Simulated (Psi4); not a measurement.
**C4H10O (2-methoxypropane): PBE0/def2-SVP**

Aim: the energy change on altering one bond length of C4H10O (2-methoxypropane) at PBE0/def2-SVP, from 2 runs. 

Program for the calculation: Psi4 1.11.

2 further runs of the same task are left out: 2 set aside as unsound or not needed.

## Step 1: The molecule

The species is C4H10O (15 atoms), meant as a singlet with charge 0. As SMILES, `COC(C)C`. The coordinates come from a PBE0-D4/def2-TZVP relaxation. This is one conformer, not always the lowest.

Bond lengths: C1–O2 1.399 Å, O2–C3 1.415 Å, C3–C4 1.519 Å, C3–C5 1.512 Å, C1–H6 1.097 Å, C1–H7 1.100 Å, C1–H8 1.091 Å, C3–H9 1.103 Å, C4–H10 1.092 Å, C4–H11 1.093 Å, C4–H12 1.092 Å, C5–H13 1.092 Å, C5–H14 1.093 Å, C5–H15 1.091 Å. Some angles: C1–O2–C3 114.5°, O2–C3–C4 112.1°, O2–C3–C5 106.5°, C4–C3–C5 111.9°, O2–C1–H6 112.7°, O2–C1–H7 111.4°, O2–C1–H8 107.3°, O2–C3–H9 108.3°, C4–C3–H9 108.8°, C5–C3–H9 109.1°.

## Step 2: A single-point energy at PBE0/def2-SVP

Input file job.json:

```json
{
 "schema_name": "qcschema_input",
 "schema_version": 1,
 "molecule": {
  "schema_name": "qcschema_molecule",
  "schema_version": 2,
  "symbols": ["C", "O", "C", "C", "C", "H", "H", "H", "H", "H", "H", "H", "H", "H", "H"],
  "geometry": [-2.96125753, -0.55518264, 2.38793352, -2.06278724, -0.5816766, -0.09847363, 0.29560986, 0.63373855, -0.43639445, 2.46046121, -0.87528335, 0.69422869, 0.61886641, 1.01383807, -3.24978091, -1.82290541, -1.72945845, 3.6631585, -3.01751468, 1.37570172, 3.15410408, -4.87953742, -1.30793614, 2.35374837, 0.21382251, 2.49511879, 0.49799953, 4.25532308, 0.08887382, 0.36159909, 2.55213182, -2.7448272, -0.17929721, 2.25336612, -1.11737616, 2.73231721, 2.37754003, 2.01469371, -3.65367208, 0.67147638, -0.81345151, -4.21044209, -0.95457625, 2.10322738, -4.01702862],
  "molecular_charge": 0,
  "molecular_multiplicity": 1,
  "fix_symmetry": "c1",
  "fix_com": true,
  "fix_orientation": true
 },
 "driver": "energy",
 "model": {
  "method": "pbe0",
  "basis": "def2-SVP"
 },
 "keywords": {
  "puream": true,
  "e_convergence": 1e-09,
  "d_convergence": 1e-08,
  "scf_type": "pk",
  "dft_radial_points": 99,
  "dft_spherical_points": 590
 }
}
```

The run is started by

```
psi4 --qcschema job.json -n 1 --memory 1600MB
```

stdout:

```text
[...]
  Running in c1 symmetry.
[...]
  Nuclear repulsion =  197.340326879945025
[...]
  Multiplicity = 1
[...]
  Nalpha       = 21
  Nbeta        = 21
[...]
    Number of basis functions: 120
[...]
   @RKS iter   1:  -232.84611377684428   -2.23027e-01   6.83276e-03 DIIS/ADIIS
[...]
   @RKS iter  11:  -233.20855997561119   -1.88436e-11   5.05139e-09 DIIS
[...]
    Orbital Energies [Eh]
    ---------------------
    Doubly Occupied:
       1A    -19.201984     2A    -10.276407     3A    -10.268067
       4A    -10.219877     5A    -10.216441     6A     -1.048566
       7A     -0.798882     8A     -0.707242     9A     -0.683556
      10A     -0.587351    11A     -0.511542    12A     -0.478956
      13A     -0.471037    14A     -0.437228    15A     -0.406022
      16A     -0.398594    17A     -0.387291    18A     -0.362234
      19A     -0.353963    20A     -0.316458    21A     -0.263059
[...]
  @RKS Final Energy:  -233.20855997561119
   => Energetics <=
    Nuclear Repulsion Energy =            197.3403268799450245
    One-Electron Energy =                -706.0149517844321281
    Two-Electron Energy =                 301.0939514982695755
    DFT Exchange-Correlation Energy =     -25.6278865693935991
    Empirical Dispersion Energy =           0.0000000000000000
    VV10 Nonlocal Energy =                  0.0000000000000000
    Total Energy =                       -233.2085599756111662
[...]
 Multipole Moments:
 ------------------------------------------------------------------------------------
     Multipole            Electronic (a.u.)      Nuclear  (a.u.)        Total (a.u.)
 ------------------------------------------------------------------------------------
 L = 1.  Multiply by 2.5417464519 to convert [e a0] to [Debye]
 Dipole X            :         12.6279550          -12.3710920            0.2568630
 Dipole Y            :          3.1825702           -2.9861831            0.1963872
 Dipole Z            :          4.0664068           -3.7093812            0.3570256
 Magnitude           :                                                    0.4816781
[...]
```

The result, in JSON:

```text
{
 "driver": "energy",
 "model": {
  "method": "pbe0",
  "basis": "def2-SVP"
 },
 "success": true,
 "return_result": -233.2085599756112,
 "properties": {
  "calcinfo_nbasis": 120,
  "calcinfo_nmo": 120,
  "calcinfo_nalpha": 21,
  "calcinfo_nbeta": 21,
  "calcinfo_natom": 15,
  "nuclear_repulsion_energy": 197.34032687994502,
  "return_energy": -233.2085599756112,
  "scf_one_electron_energy": -706.0149517844321,
  "scf_two_electron_energy": 301.0939514982696,
  "scf_xc_energy": -25.6278865693936,
  "scf_dipole_moment": [0.25686300110536386, 0.19638717449766352, 0.3570256479696283],
  "scf_total_energy": -233.2085599756112,
  "scf_iterations": 11
 }
}
```

Wall time 30 s (1 thread of Intel Xeon 6975P-C (Granite Rapids), shared host); peak memory 0.79 GiB.

## Step 3: The distorted shape

Input file input.in:

```
memory 1600 MB

molecule geom {
  0 1
  C
  O 1 R2
  C 2 R3 1 A3
  C 3 R4 2 A4 1 D4
  C 3 R5 2 A5 1 D5
  H 1 R6 2 A6 3 D6
  H 1 R7 6 A7 2 D7
  H 1 R8 6 A8 7 D8
  H 3 R9 2 A9 1 D9
  H 4 R10 3 A10 9 D10
  H 4 R11 10 A11 3 D11
  H 4 R12 10 A12 11 D12
  H 5 R13 3 A13 9 D13
  H 5 R14 13 A14 3 D14
  H 5 R15 13 A15 14 D15

  R2 = 1.399088
  R3 = 1.415335
  A3 = 114.4512
  R4 = 2.2788
  A4 = 112.10482
  D4 = 71.71581
  R5 = 1.512013
  A5 = 106.53577
  D5 = -165.61069
  R6 = 1.097449
  A6 = 112.70992
  D6 = -68.42336
  R7 = 1.099683
  A7 = 108.31639
  D7 = -123.75251
  R8 = 1.090619
  A8 = 108.31785
  D8 = -117.70903
  R9 = 1.102991
  A9 = 108.33538
  D9 = -48.36606
  R10 = 1.092436
  A10 = 110.28367
  D10 = -61.58462
  R11 = 1.093061
  A11 = 108.42046
  D11 = 120.53969
  R12 = 1.091607
  A12 = 107.53506
  D12 = 117.03874
  R13 = 1.091924
  A13 = 110.71245
  D13 = 61.06698
  R14 = 1.092802
  A14 = 108.44654
  D14 = -120.85909
  R15 = 1.091076
  A15 = 108.74165
  D15 = -117.55172
  symmetry c1
  no_reorient
  no_com
}

set basis def2-SVP
set puream true
set e_convergence 1e-09
set d_convergence 1e-08
set scf_type pk
set dft_radial_points 99
set dft_spherical_points 590

energy_value, wavefunction = energy("pbe0", return_wfn=True)
```

The run is started by

```
psi4 -n 1 input.in input.out
```

input.out:

```text
[...]
  Running in c1 symmetry.
[...]
  Nuclear repulsion =  183.732705645390269
[...]
  Multiplicity = 1
[...]
  Nalpha       = 21
  Nbeta        = 21
[...]
    Number of basis functions: 120
[...]
   @RKS iter   1:  -232.77117602234472   -6.83849e-01   6.62789e-03 ADIIS/DIIS
[...]
   @RKS iter  12:  -233.11265781131996   -4.00746e-12   5.96143e-09 DIIS
[...]
    Orbital Energies [Eh]
    ---------------------
    Doubly Occupied:
       1A    -19.226397     2A    -10.314705     3A    -10.274351
       4A    -10.237606     5A    -10.225146     6A     -1.061185
       7A     -0.778086     8A     -0.690451     9A     -0.671855
      10A     -0.599416    11A     -0.509260    12A     -0.472457
      13A     -0.469555    14A     -0.427108    15A     -0.394139
      16A     -0.391302    17A     -0.389002    18A     -0.376409
      19A     -0.339694    20A     -0.320099    21A     -0.240933
[...]
  @RKS Final Energy:  -233.11265781131996
   => Energetics <=
    Nuclear Repulsion Energy =            183.7327056453902685
    One-Electron Energy =                -678.6778089808685763
    Two-Electron Energy =                 287.3137923987794125
    DFT Exchange-Correlation Energy =     -25.4813468746211065
    Empirical Dispersion Energy =           0.0000000000000000
    VV10 Nonlocal Energy =                  0.0000000000000000
    Total Energy =                       -233.1126578113199628
[...]
 Multipole Moments:
 ------------------------------------------------------------------------------------
     Multipole            Electronic (a.u.)      Nuclear  (a.u.)        Total (a.u.)
 ------------------------------------------------------------------------------------
 L = 1.  Multiply by 2.5417464519 to convert [e a0] to [Debye]
 Dipole X            :         -1.7070557            1.4613906           -0.2456651
 Dipole Y            :          2.8086572           -2.9818902           -0.1732330
 Dipole Z            :         -0.2201809           -0.0435229           -0.2637037
 Magnitude           :                                                    0.3998758
[...]
```

Run time: 33 s. Hardware: 1 thread of Intel Xeon 6975P-C (Granite Rapids), shared host; peak memory 0.78 GiB.

## Step 4: Results

At PBE0/def2-SVP:

| quantity | value |
| --- | --- |
| first shape: total energy | -233.20856 Eh |
| first shape: dipole moment | 1.22 D |
| first shape: HOMO energy | -7.16 eV |
| first shape: LUMO energy | 1.83 eV |
| first shape: HOMO–LUMO gap | 8.99 eV |
| distorted shape: total energy | -233.11266 Eh |
| distorted shape: dipole moment | 1.02 D |
| distorted shape: HOMO energy | -6.56 eV |
| distorted shape: LUMO energy | -0.08 eV |
| distorted shape: HOMO–LUMO gap | 6.48 eV |
| energy change with the C3–C4 bond stretched from 1.519 to 2.279 Å | 2.610 eV |

In words: With the C3–C4 bond stretched from 1.519 to 2.279 Å the energy rises by 2.61 eV (252 kJ/mol). The first shape isn't relaxed at this level, so the change isn't measured from a minimum.
